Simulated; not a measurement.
Cost and result for the atomization energy of C₃H₈OS (`COCCS`) (13 atoms, 12 bonds).

```xyz
13

C    -1.8938   -0.2605    0.4720
O    -0.5060   -0.4485    0.4825
C     0.1243    0.1268   -0.6303
C     1.6152   -0.0434   -0.4844
S     2.3135    0.8745    0.9103
H    -2.3561   -0.7198   -0.4129
H    -2.1541    0.8067    0.4846
H    -2.2973   -0.7346    1.3667
H    -0.2142   -0.3697   -1.5548
H    -0.1286    1.1946   -0.7063
H     2.1167    0.3466   -1.3724
H     1.8663   -1.1020   -0.3948
H     1.5140    0.3293    1.8398
```

The species carries charge 0 and has multiplicity 1. Geometry: relaxed with PBE0-D4/def2-TZVP. It is one conformer, not always the lowest. Program: an electronic-structure code. All runs use 4 threads of an Intel Xeon 6975P-C on a shared host. Times are those of one run each, without the atoms' runs, and a repeat can differ threefold. Electronic energies, without spin–orbit coupling; frozen cores. CCSD(T)/CBS adds CCSD(T) − MP2 in def2-TZVPP to the MP2 limit, and its time is that of the two runs behind it. T1 = 0.010. B3LYP takes the VWN-RPA correlation (the form of Gaussian; ORCA's B3LYP/G). HSE06 is the plane-wave form, built on full-range PBE exchange.

CCSD(T)/CBS is a level of theory with its own doubt, some kJ/mol a heavy atom from the limit and from the frozen cores, so smaller differences don't rank the functionals.

| level | functions | wall time | atomization (kJ/mol) | difference from CCSD(T)/CBS | per bond |
| --- | --- | --- | --- | --- | --- |
| LDA (SPW92)/def2-TZVPP | 278 | 1.1 s | 5554.5 | 726.9 | 60.6 |
| BHLYP-D4/def2-TZVPP | 278 | 2.5 s | 4684.6 | -143.0 | -11.9 |
| HSE06-D4/def2-TZVPP | 278 | 2.6 s | 4850.5 | 22.9 | 1.9 |
| CAM-B3LYP-D4/def2-TZVPP | 278 | 2.8 s | 4844.6 | 17.0 | 1.4 |
| r2SCAN-D4/def2-TZVPP (with forces) | 278 | 3 s | 4836.5 | 8.9 | 0.7 |
| B3LYP-D4/def2-TZVPP (with forces) | 278 | 3.4 s | 4822.9 | -4.7 | -0.4 |
| r2SCANh-D4/def2-TZVPP | 278 | 3.4 s | 4809.5 | -18.1 | -1.5 |
| CCSD(T)/def2-SVP | 114 | 4 s | 4592.3 | -235.3 | -19.6 |
| B2PLYP/def2-TZVPP | 278 | 4.2 s | 4770.7 | -56.9 | -4.7 |
| ωB97X-V/def2-TZVPP | 278 | 5 s | 4840.1 | 12.5 | 1.0 |
| MP2/def2-QZVPP | 538 | 21 s | 4837.5 | 9.9 | 0.8 |
| CCSD(T)/def2-TZVPP | 278 | 67 s | 4708.7 | -118.9 | -9.9 |
| CCSD(T)/CBS(def2) | – | 88 s | 4827.6 | 0.0 | 0.0 |

At CCSD(T), def2-SVP lies −235.3 kJ/mol from the extrapolated value and def2-TZVPP −119.0 kJ/mol: correlation converges slowly with the basis, and small sets miss more of it in the bonded molecule than in its fragments. From PBE to PBE0 (25 % exact exchange), in def2-TZVPP and without D4, the atomization energy moves by −78.5 kJ/mol: exact exchange takes away binding that semilocal exchange gives to molecules. Leaving LDA and LC-ωPBE aside and taking each functional with its dispersion term where it has one, the values, not all of them listed here, spread over 244.5 kJ/mol, from BHLYP-D4 to PBE-D4. LDA lies +649.3 kJ/mol from PBE without D4, its usual overbinding.
